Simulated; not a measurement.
Pulling on the C1–H3 bond in CH2O (SMILES C=O) (multiplicity 1 held, fragments rigid). Energies count from the point at 1.108 Å.
Geometry at that point (charge 0, multiplicity 1):
```xyz
4

C     -0.51671     0.09830     0.00048
O      0.66103    -0.12576    -0.00061
H     -1.26945    -0.71409     0.00073
H     -0.91856     1.13034     0.00130
```

R- and RO- levels are restricted; in cc, def2 and unpolarised 6-31G sets they are followed outwards from rest. Active spaces are followed from a long bond inwards. Curves can end on different states.

Cores are frozen in the correlated methods.

The values were computed with an electronic-structure code. Values without a source in brackets are computed.

Energies in eV.

| R (Å) | R-r2SCAN/cc-pVTZ | R-B3LYP/cc-pVTZ | FIC-MRCISD on CASSCF(2,2)/cc-pVTZ | FIC-MRCISD+Q on CASSCF(2,2)/cc-pVTZ |
|---|---|---|---|---|
| 0.886 | 1.17 | 1.14 | 1.14 | 1.14 |
| 0.997 | 0.23 | 0.22 | 0.21 | 0.21 |
| 1.108 | 0.00 | 0.00 | 0.00 | 0.00 |
| 1.218 | 0.13 | 0.15 | 0.16 | 0.16 |
| 1.329 | [?] | 0.48 | 0.51 | 0.50 |
| 1.495 | [?] | 1.10 | 1.17 | 1.15 |
| 1.661 | 1.69 | 1.75 | 1.82 | 1.79 |
| 1.938 | 2.63 | 2.72 | 2.73 | 2.69 |
| 2.215 | 3.40 | 3.51 | 3.36 | 3.32 |
| 2.547 | 4.11 | 4.24 | 3.80 | 3.76 |
| 2.990 | [?] | 4.93 | 4.04 | 4.01 |
| 3.544 | 5.24 | 5.46 | 4.13 | 4.10 |

Problem. Some entries are withheld; supply them.

Solution. 
- 1.329, R-r2SCAN/cc-pVTZ: 0.45
- 2.990, R-r2SCAN/cc-pVTZ: 4.76
- 1.495, R-r2SCAN/cc-pVTZ: 1.06

Doubts at one or more of the structures used: a restricted determinant that unrestricted orbitals would lower (R-r2SCAN/cc-pVTZ, R-B3LYP/cc-pVTZ).
